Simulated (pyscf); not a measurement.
Thermochemistry of product channels of HO–Zn–Cl + HO–SiH₃ on the singlet surface, in kJ/mol, from ωB97M-D3(BJ)/def2-TZVP energies (ideal gas, 1 atm, RRHO with modes under 100 cm⁻¹ raised to 100, one conformer, R ln 2 for chiral ones without a mode under 150 cm⁻¹). PySCF, gas phase, ωB97X-D3(BJ)/def2-SVP geometries.

```csv
products,ΔE,ΔH(298 K),ΔG(298 K),ΔG(900 K)
HO–SiH₂–O–Zn–Cl + H₂,-118.3,-127.8,-111.7,-85.3
HO–Zn–O–SiH₃ + HCl,+74.5,+68.8,+71.6,+74.7
```

In HO–SiH₂–O–Zn–Cl the hydroxyl oxygen also coordinates the zinc, closing a four-membered ring, so its energies include this contact. These are energies of the channels, which say nothing of barriers. Elements up to Kr have no core potential and no relativistic terms here.
